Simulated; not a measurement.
Job for the program: R-CCSD(T)/aug-cc-pV(Q+d)Z on HCl (SMILES Cl). Files ending in .json are basis or fitting sets from the Basis Set Exchange.

Input:
```yaml
crystal:
  periodic: [false, false, false]
  atoms:
    - {symbol: Cl, position_ang: [-0.16304302, 0.37938654, -0.10163354]}
    - {symbol: H, position_ang: [0.96354067, -0.22873307, -0.19614664]}
basis:
  gaussian:
    orbitals: aug-cc-pV_Q+d_Z.json
magnetization: {spin_polarized: false}
correlation: {method: ccsd_t, electrons: outside_noble_gas}
scf: {lower_state_search: off}
```

**Question.** What total energy does the run end on?

**Answer.** -460.3658 hartree (reference determinant -460.1118, T1 diagnostic 0.006).

**Question.** How many basis functions does it have, and what does it roughly cost on one machine?

**Answer.** 135 functions; roughly 8 core-seconds.
